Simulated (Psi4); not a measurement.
# C3H3NS (thiazole): HF/STO-3G, part 2 of 2

Psi4 1.11. Earlier steps stand in the parts before.

## (3) The triplet, same level

The input, run.py:

```python
import psi4

psi4.set_memory(1600000000)
psi4.set_num_threads(1)
psi4.set_output_file('psi4.out', False)

mol = psi4.geometry("""
0 3
C     -0.315900     0.794600     0.466600
C      0.996500     0.480400     0.288700
S      1.117900    -0.982000    -0.578300
C     -0.594400    -1.067400    -0.640100
N     -1.212700    -0.085900    -0.061700
H     -0.675700     1.673200     0.985500
H      1.870300     1.021500     0.615600
H     -1.093800    -1.891400    -1.132100
units angstrom
symmetry c1
""")

options = {'basis': 'STO-3G', 'reference': 'uhf', 'puream': True, 'e_convergence': 1e-09, 'd_convergence': 1e-08, 'scf_type': 'pk', 'maxiter': 100}
psi4.set_options(options)

e_tot, wfn = psi4.energy("hf", return_wfn=True)
psi4.oeprop(wfn, "QUADRUPOLE", "WIBERG_LOWDIN_INDICES", "LOWDIN_CHARGES")
print(f'total energy {e_tot:.8f} hartree = {e_tot * 27.211386:.5f} eV')
for k, v in sorted(psi4.core.scalar_variables().items()):
    print(f'{k:45s} {v:18.10f}')
```

Started as:

```sh
$ python run.py
```

psi4.out:

```text
Psi4 1.11 release

   => Loading Basis Set <=

    Name: STO-3G
    Role: ORBITAL
    Keyword: BASIS

         ---------------------------------------------------------
                                   SCF
                              UHF Reference
                        1 Threads,   1525 MiB Core
         ---------------------------------------------------------

  ==> Geometry <==

    Molecular point group: c1
    Full point group: C1

    Geometry (in Angstrom), charge = 0, multiplicity = 3:

       Center              X                  Y                   Z               Mass
    ------------   -----------------  -----------------  -----------------  -----------------
         C           -0.549974849915     1.139295619845     0.672466500296    12.000000000000
         C            0.762425150085     0.825095619845     0.494566500296    12.000000000000
         S            0.883825150085    -0.637304380155    -0.372433499704    31.972071174400
         C           -0.828474849915    -0.722704380155    -0.434233499704    12.000000000000
         N           -1.446774849915     0.258795619845     0.144166500296    14.003074004430
         H           -0.909774849915     2.017895619845     1.191366500296     1.007825032230
         H            1.636225150085     1.366195619845     0.821466500296     1.007825032230
         H           -1.327874849915    -1.546704380155    -0.926233499704     1.007825032230

  Running in c1 symmetry.

  Rotational constants: A =      0.28790  B =      0.18619  C =      0.11307 [cm^-1]
  Rotational constants: A =   8631.06052  B =   5581.78715  C =   3389.66151 [MHz]
  Nuclear repulsion =  206.486931293216486

  Charge       = 0
  Multiplicity = 3
  Electrons    = 44
  Nalpha       = 23
  Nbeta        = 21

  ==> Algorithm <==

  SCF Algorithm Type is PK.
  DIIS enabled.
  MOM disabled.
  Fractional occupation disabled.
  Guess Type is SAD.
  Energy threshold   = 1.00e-09
  Density threshold  = 1.00e-08
  Integral threshold = 1.00e-12

  ==> Primary Basis <==

  Basis Set: STO-3G
    Blend: STO-3G
    Number of shells: 20
    Number of basis functions: 32
    Number of Cartesian functions: 32
    Spherical Harmonics?: true
    Max angular momentum: 1

  ==> Integral Setup <==

  Using in-core PK algorithm.
   Calculation information:
      Number of atoms:                   8
      Number of AO shells:              20
      Number of primitives:             60
      Number of atomic orbitals:        32
      Number of basis functions:        32

      Integral cutoff                 1.00e-12
      Number of threads:                 1

  Performing in-core PK
  Using 279312 doubles for integral storage.
  We computed 19871 shell quartets total.
  Whereas there are 22155 unique shell quartets.

  ==> DiskJK: Disk-Based J/K Matrices <==

    J tasked:                  Yes
    K tasked:                  Yes
    wK tasked:                  No
    Memory [MiB]:             1144
    Schwarz Cutoff:          1E-12

  Minimum eigenvalue in the overlap matrix is 1.9316545685E-01.
  Reciprocal condition number of the overlap matrix is 7.9079882600E-02.
    Using symmetric orthogonalization.

  ==> Pre-Iterations <==

  SCF Guess: Superposition of Atomic Densities via on-the-fly atomic UHF (no occupation information).

   -------------------------
    Irrep   Nso     Nmo
   -------------------------
     A         32      32
   -------------------------
    Total      32      32
   -------------------------

  ==> Iterations <==

                        Total Energy        Delta E     RMS |[F,P]|

   @UHF iter SAD:  -558.07678122873767   -5.58077e+02   0.00000e+00
   @UHF iter   1:  -560.58933256283592   -2.51255e+00   1.13065e-02 ADIIS/DIIS
   @UHF iter   2:  -560.66314688989087   -7.38143e-02   7.39754e-03 ADIIS/DIIS
   @UHF iter   3:  -560.69853679089806   -3.53899e-02   1.86868e-03 ADIIS/DIIS
   @UHF iter   4:  -560.70834912235875   -9.81233e-03   1.47541e-03 ADIIS/DIIS
   @UHF iter   5:  -560.71680317145660   -8.45405e-03   1.16177e-03 ADIIS/DIIS
   @UHF iter   6:  -560.72468053117632   -7.87736e-03   9.88769e-04 ADIIS/DIIS
   @UHF iter   7:  -560.73192897302533   -7.24844e-03   6.61853e-04 ADIIS/DIIS
   @UHF iter   8:  -560.73393362505101   -2.00465e-03   4.94227e-04 ADIIS/DIIS
   @UHF iter   9:  -560.73430813302411   -3.74508e-04   2.25456e-04 ADIIS/DIIS
   @UHF iter  10:  -560.73453268697165   -2.24554e-04   4.28160e-05 DIIS
   @UHF iter  11:  -560.73453527650940   -2.58954e-06   3.12754e-05 DIIS
   @UHF iter  12:  -560.73453914287825   -3.86637e-06   6.82792e-06 DIIS
   @UHF iter  13:  -560.73453916383528   -2.09570e-08   4.81503e-06 DIIS
   @UHF iter  14:  -560.73453925965202   -9.58167e-08   1.37335e-06 DIIS
   @UHF iter  15:  -560.73453926710067   -7.44865e-09   4.03163e-07 DIIS
   @UHF iter  16:  -560.73453926777540   -6.74731e-10   8.68959e-08 DIIS
   @UHF iter  17:  -560.73453926780189   -2.64890e-11   1.58815e-08 DIIS
   @UHF iter  18:  -560.73453926780257   -6.82121e-13   7.04253e-09 DIIS
  Energy and wave function converged.

  ==> Post-Iterations <==

   @Spin Contamination Metric:   2.923825120E-01
   @S^2 Expected:                2.000000000E+00
   @S^2 Observed:                2.292382512E+00
   @S   Expected:                1.000000000E+00
   @S   Observed:                1.000000000E+00

    Orbital Energies [Eh]
    ---------------------

    Alpha Occupied:

       1A    -90.791687     2A    -15.339399     3A    -11.077419
       4A    -11.072746     5A    -11.022099     6A     -8.690069
       7A     -6.320964     8A     -6.320375     9A     -6.318761
      10A     -1.241323    11A     -1.019966    12A     -0.971900
      13A     -0.756211    14A     -0.733030    15A     -0.643456
      16A     -0.578551    17A     -0.536729    18A     -0.501545
      19A     -0.422110    20A     -0.417060    21A     -0.345750
      22A     -0.328701    23A     -0.154923

    Alpha Virtual:

      24A      0.358908    25A      0.434085    26A      0.523946
      27A      0.628077    28A      0.648578    29A      0.741487
      30A      0.841886    31A      0.917767    32A      1.007507

    Beta Occupied:

       1A    -90.791300     2A    -15.356612     3A    -11.053963
       4A    -11.048969     5A    -10.993557     6A     -8.689528
       7A     -6.323459     8A     -6.321696     9A     -6.312930
      10A     -1.237619    11A     -0.980807    12A     -0.892413
      13A     -0.713252    14A     -0.689967    15A     -0.628925
      16A     -0.528632    17A     -0.487317    18A     -0.474748
      19A     -0.404016    20A     -0.344921    21A     -0.303210

    Beta Virtual:

      22A      0.151987    23A      0.357717    24A      0.465273
      25A      0.483095    26A      0.575068    27A      0.665780
      28A      0.678126    29A      0.791862    30A      0.864477
      31A      0.938594    32A      1.038500

    Final Occupation by Irrep:
              A
    DOCC [    21 ]
    SOCC [     2 ]
    NA   [    23 ]
    NB   [    21 ]

  @UHF Final Energy:  -560.73453926780257

   => Energetics <=

    Nuclear Repulsion Energy =            206.4869312932164860
    One-Electron Energy =               -1184.2603276772442769
    Two-Electron Energy =                 417.0388571162252447
    Total Energy =                       -560.7345392678025746

  UHF NO Occupations:
  HONO-2 :   21  A 1.8587147
  HONO-1 :   22  A 1.0000000
  HONO-0 :   23  A 1.0000000
  LUNO+0 :   24  A 0.1412853
  LUNO+1 :   25  A 0.0045468
  LUNO+2 :   26  A 0.0028405
  LUNO+3 :   27  A 0.0028144

Computation Completed

Properties will be evaluated at   0.000000,   0.000000,   0.000000 [a0]

Properties computed using the SCF density matrix

 Multipole Moments:

 ------------------------------------------------------------------------------------
     Multipole            Electronic (a.u.)      Nuclear  (a.u.)        Total (a.u.)
 ------------------------------------------------------------------------------------

 L = 1.  Multiply by 2.5417464519 to convert [e a0] to [Debye]
 Dipole X            :          1.0306285           -0.5362918            0.4943367
 Dipole Y            :         -1.6164358            1.7049247            0.0884889
 Dipole Z            :         -0.9526365            1.0084070            0.0557705
 Magnitude           :                                                    0.5052815

 ------------------------------------------------------------------------------------

	total time  =          1 seconds =       0.02 minutes

Properties will be evaluated at   0.000000,   0.000000,   0.000000 [a0]
OEProp: No title given, name of density matrix used for the following properties is 'SCF alpha density'

 Multipole Moments:

 ------------------------------------------------------------------------------------
     Multipole            Electronic (a.u.)      Nuclear  (a.u.)        Total (a.u.)
 ------------------------------------------------------------------------------------

 L = 1.  Multiply by 2.5417464519 to convert [e a0] to [Debye]
 Dipole X            :          1.0306285           -0.5362918            0.4943367
 Dipole Y            :         -1.6164358            1.7049247            0.0884889
 Dipole Z            :         -0.9526365            1.0084070            0.0557705
 Magnitude           :                                                    0.5052815

 L = 2.  Multiply by 1.3450342976 to convert [e a0^2] to [Debye ang]
 Quadrupole XX       :       -176.7804482          149.4113433          -27.3691049
 Quadrupole XY       :         21.5007078          -19.8993577            1.6013501
 Quadrupole XZ       :         11.7686059          -10.8369350            0.9316709
 Quadrupole YY       :       -130.9018870          108.2193245          -22.6825625
 Quadrupole YZ       :        -62.9938085           64.0860497            1.0922412
 Quadrupole ZZ       :        -61.8089125           37.9570651          -23.8518473
 Traceless XX        :        -53.6166990           50.8820990           -2.7346000
 Traceless YY        :         -7.7381378            9.6900802            1.9519424
 Traceless ZZ        :         61.3548367          -60.5721791            0.7826576

 ------------------------------------------------------------------------------------
  Lowdin Charges: (a.u.)
   Center  Symbol    Alpha    Beta     Spin     Total
       1     C     3.42198  2.53581  0.88616  0.04221
       2     C     3.60562  2.56330  1.04232 -0.16891
       3     S     7.89221  7.87427  0.01794  0.23352
       4     C     3.46822  2.61304  0.85518 -0.08127
       5     N     3.26847  3.89171 -0.62324 -0.16018
       6     H     0.45001  0.50622 -0.05620  0.04377
       7     H     0.44354  0.51101 -0.06747  0.04545
       8     H     0.44996  0.50464 -0.05468  0.04540

  Total alpha = 23.00000, Total beta = 21.00000, Total charge = -0.00000

  Wiberg Bond Indices using Orthogonal Lowdin Orbitals:

  Total Bond Index:
  Irrep: 1 Size: 8 x 8

                 1                   2                   3                   4                   5

    1     0.00000000000000     1.00919353366404     0.01230428337165     0.06959669229204     1.31363202235197
    2     1.00919353366404     0.00000000000000     1.11994616344585     0.02187645222949     0.03340855003329
    3     0.01230428337165     1.11994616344585     0.00000000000000     1.02415721502723     0.06854182075898
    4     0.06959669229204     0.02187645222949     1.02415721502723     0.00000000000000     1.38625789824357
    5     1.31363202235197     0.03340855003329     0.06854182075898     1.38625789824357     0.00000000000000
    6     0.96899205475444     0.00025378763600     0.01140158115868     0.00771896813127     0.00516939967443
    7     0.00038430507171     0.97681481342450     0.00134148314370     0.00561998941291     0.00791330357017
    8     0.01073641899185     0.00470221162797     0.00389577430072     0.96883656930192     0.00627623623887

                 6                   7                   8

    1     0.96899205475444     0.00038430507171     0.01073641899185
    2     0.00025378763600     0.97681481342450     0.00470221162797
    3     0.01140158115868     0.00134148314370     0.00389577430072
    4     0.00771896813127     0.00561998941291     0.96883656930192
    5     0.00516939967443     0.00791330357017     0.00627623623887
    6     0.00000000000000     0.00109810853059     0.00029145723340
    7     0.00109810853059     0.00000000000000     0.00020979883301
    8     0.00029145723340     0.00020979883301     0.00000000000000

  Alpha Contribution:
  Irrep: 1 Size: 8 x 8

                 1                   2                   3                   4                   5

    1     0.00000000000000     0.50435381320077     0.00636228472977     0.03704676865159     0.67384479720129
    2     0.50435381320077     0.00000000000000     0.48244886280752     0.00630374932512     0.02564442964187
    3     0.00636228472977     0.48244886280752     0.00000000000000     0.47288193838570     0.02785392210226
    4     0.03704676865159     0.00630374932512     0.47288193838570     0.00000000000000     0.71391562747329
    5     0.67384479720129     0.02564442964187     0.02785392210226     0.71391562747329     0.00000000000000
    6     0.48145689198493     0.00021999347570     0.00624820839117     0.00393442710249     0.00246274628780
    7     0.00004907623574     0.48446111290339     0.00106108588845     0.00292070433827     0.00451909361957
    8     0.00560561903778     0.00246319499063     0.00239285762027     0.48127338697709     0.00292575190776

                 6                   7                   8

    1     0.48145689198493     0.00004907623574     0.00560561903778
    2     0.00021999347570     0.48446111290339     0.00246319499063
    3     0.00624820839117     0.00106108588845     0.00239285762027
    4     0.00393442710249     0.00292070433827     0.48127338697709
    5     0.00246274628780     0.00451909361957     0.00292575190776
    6     0.00000000000000     0.00048144423456     0.00019893975714
    7     0.00048144423456     0.00000000000000     0.00013181471435
    8     0.00019893975714     0.00013181471435     0.00000000000000

  Beta Contribution:
  Irrep: 1 Size: 8 x 8

                 1                   2                   3                   4                   5

    1     0.00000000000000     0.50483972046327     0.00594199864188     0.03254992364045     0.63978722515068
    2     0.50483972046327     0.00000000000000     0.63749730063833     0.01557270290437     0.00776412039141
    3     0.00594199864188     0.63749730063833     0.00000000000000     0.55127527664153     0.04068789865672
    4     0.03254992364045     0.01557270290437     0.55127527664153     0.00000000000000     0.67234227077028
    5     0.63978722515068     0.00776412039141     0.04068789865672     0.67234227077028     0.00000000000000
    6     0.48753516276951     0.00003379416031     0.00515337276752     0.00378454102878     0.00270665338662
    7     0.00033522883597     0.49235370052112     0.00028039725524     0.00269928507464     0.00339420995060
    8     0.00513079995407     0.00223901663733     0.00150291668045     0.48756318232482     0.00335048433111

                 6                   7                   8

    1     0.48753516276951     0.00033522883597     0.00513079995407
    2     0.00003379416031     0.49235370052112     0.00223901663733
    3     0.00515337276752     0.00028039725524     0.00150291668045
    4     0.00378454102878     0.00269928507464     0.48756318232482
    5     0.00270665338662     0.00339420995060     0.00335048433111
    6     0.00000000000000     0.00061666429603     0.00009251747626
    7     0.00061666429603     0.00000000000000     0.00007798411866
    8     0.00009251747626     0.00007798411866     0.00000000000000

  Atomic Valences:

 #  #
 Irrep: 1
      1:    3.384839310497702
      2:    3.166195512061153
      3:    2.241588321206804
      4:    3.484063784638431
      5:    2.821199230871274
      6:    0.994925357118809
      7:    0.993381801986596
      8:    0.994948466527723
```

On the terminal:

```text
total energy -560.73453927 hartree = -15258.36399 eV
CURRENT ENERGY                                   -560.7345392678
CURRENT REFERENCE ENERGY                         -560.7345392678
DD SOLVATION ENERGY                                 0.0000000000
HF KINETIC ENERGY                                 555.3186817758
HF POTENTIAL ENERGY                             -1116.0532210436
HF TOTAL ENERGY                                  -560.7345392678
HF VIRIAL RATIO                                     2.0097527018
NUCLEAR REPULSION ENERGY                          206.4869312932
ONE-ELECTRON ENERGY                             -1184.2603276772
PCM POLARIZATION ENERGY                             0.0000000000
PE ENERGY                                           0.0000000000
SCF ITERATION ENERGY                             -560.7345392678
SCF ITERATIONS                                     18.0000000000
SCF TOTAL ENERGY                                 -560.7345392678
TWO-ELECTRON ENERGY                               417.0388571162
```

Run time: 2.8 s. Hardware: 1 thread of Intel Xeon at 2.70GHz, shared host; peak memory 0.18 GiB.

## (4) Outcome

What follows sums up all 2 parts.

Level: HF/STO-3G.

```
                                        quantity          value
                           singlet: total energy  -560.84467 Eh
                          singlet: dipole moment         2.07 D
                            singlet: HOMO energy       -7.62 eV
                            singlet: LUMO energy        6.69 eV
                          singlet: HOMO–LUMO gap       14.31 eV
                           triplet: total energy  -560.73454 Eh
                          triplet: dipole moment         1.28 D
     triplet: HOMO energy (highest over α and β)       -4.22 eV
      triplet: LUMO energy (lowest over α and β)        4.14 eV
                                   triplet: ⟨S²⟩          2.292
vertical energy of the triplet above the singlet       2.997 eV
```

What this shows: At this shape the triplet lies 3.00 eV (69 kcal/mol) above the singlet. In a minimal basis such a difference can be off by several eV, whatever the method. ⟨S²⟩ (triplet) is 2.29 where a pure triplet has 2.00: the reference is spin-contaminated.
